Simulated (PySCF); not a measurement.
C4H9Cl.
Geometry (PBE0-D3(BJ)/def2-TZVP, Å), atoms numbered from 1 in this order:
```
atom  x, y, z in Å
C1     1.813   -0.295    0.650
C2     0.557   -0.499   -0.174
C3    -0.568    0.465    0.146
C4    -1.845    0.155   -0.599
Cl5   -0.064    2.155   -0.236
H6     2.574   -1.032    0.388
H7     1.603   -0.398    1.719
H8     2.232    0.699    0.487
H9     0.163   -1.508   -0.006
H10    0.783   -0.426   -1.243
H11   -0.750    0.477    1.224
H12   -2.189   -0.849   -0.334
H13   -1.678    0.189   -1.677
H14   -2.631    0.868   -0.349
```

Linear response at PBE0/aug-cc-pVTZ (PySCF, frozen core in the response, non-relativistic). Geometry: PBE0-D3(BJ)/def2-TZVP, one conformer, isolated molecule.

Static isotropic polarisability: 66.13 au (9.80 Å³), principal values 57.1, 70.3, 71.0 au.

Problem. What is the polarisability at 1064 nm and at the sodium D line?

Solution. 66.60 au at 1064 nm (+0.7 %), 67.70 au at 589.3 nm (+2.4 %). The rise at 589.3 nm is 3.34 times that at 1064 nm; a pure ω² law gives 3.26. The lowest singlet lies at 171 nm, shorter than both wavelengths.

Problem. What is the isotropic C6 coefficient between two such molecules, C6 = (3/π)∫α(iω)² dω?

Solution. 1889 au (Eh·bohr⁶) by a ten-point quadrature over imaginary frequencies, which is 1130 eV·Å⁶ or 109 J·nm⁶/mol.

Problem. Which effective excitation energy ω̄ makes London's formula C6 = (3/4)α²ω̄ exact here?

Solution. ω̄ = 4·C6/(3α²) = 0.576 Eh = 15.7 eV. A one-pole form α(ω) = α/(1 − ω²/ω̄²) fitted to the 1064 nm value gives 13.8 eV.

Problem. How many electrons N does the Slater–Kirkwood formula C6 = (3/4)·√N·α^(3/2) need to give this C6?

Solution. N = (4·C6/3)²/α³ = 21.9; the species has 50 electrons in all.

Problem. The lowest 10 singlets have (eV, f): 7.24, 0.002; 7.27, 0.005; 7.29, 0.019; 7.33, 0.023; 7.76, 0.024; 7.79, 0.006; 7.81, 0.002; 7.86, 0.005; 7.95, 0.028; 7.97, 0.016. What share of the static polarisability do they carry in the sum over states α = Σ f/ω²?

Solution. 1.64 au, 2.5 % of α; the largest term, 0.33 au, is that of the state at 7.95 eV. Their oscillator strengths add up to 0.13. Higher states carry the rest.

Problem. What molar refraction at the D line follows from R = (4π/3)·N_A·α′, with α′ the polarisability volume?

Solution. α′ = 10.03 Å³ gives R = 25.31 cm³/mol, for isolated, non-vibrating species.

Cost: the TDDFT PBE0/aug-cc-pVTZ run behind this (14 atoms in its input) took 2.7 min of wall time on 2 threads of Intel Xeon at 2.5 GHz, with a peak memory of 2 GiB. The host was shared with other jobs, which can slow a run.
